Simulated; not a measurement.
Input (RPA@PBE/cc-pV(T+d)Z): A basis named .json is the Basis Set Exchange file of that set.

Input:
```yaml
crystal:
  periodic: [false, false, false]
  atoms:
    - {symbol: Si, position_ang: [0.04390558, -0.06769682, -0.01869154]}
    - {symbol: H, position_ang: [-0.15716933, 1.17845905, -0.86390070]}
    - {symbol: H, position_ang: [-0.74566751, 0.21360056, 1.24825763]}
    - {symbol: H, position_ang: [1.45766956, 0.44463684, 0.60925713]}
    - {symbol: H, position_ang: [-1.16951085, -0.88894093, -0.73193245]}
basis:
  gaussian:
    orbitals: cc-pV_T+d_Z.json
hamiltonian:
  xc: pbe
total_charge: -1
magnetization: {spin_polarized: true, initial_magnetization: 1}
correlation: {method: rpa, electrons: outside_noble_gas}
```

Output:

```
WARN dft: RAYON_NUM_THREADS=1 ignored (pool sized by the plan → 1); use --threads N
Functional definition: PBE
integrals: 0.05 GiB planned
540 factors; integrals over basis functions are off by at most 1.2e-3 eV
mean field: 0.22 GiB planned
mean field evaluation 1: about -7936.2136 eV, gradient 9.7e0 eV
mean field evaluation 2: about -7936.2084 eV, gradient 9.7e0 eV
mean field evaluation 4: about -7936.8215 eV, gradient 1.7e0 eV
mean field evaluation 8: about -7936.8417 eV, gradient 1.1e-1 eV
mean field evaluation 16: about -7936.8418 eV, gradient 6.0e-6 eV
mean field -7936.84181665 eV, -291.6735569773 hartree, gradient 6.0e-6 eV, S^2 0.754361; 0 other end points of the search recorded, 0 dependent functions left out
5 core orbitals not correlated
reference -7922.84396701 eV, -291.1591454913 hartree; 5, 4 occupied and 85, 86 virtual orbitals, 540 factors
Total energy: -7932.28391466 eV, -291.5060571687 hartree
```
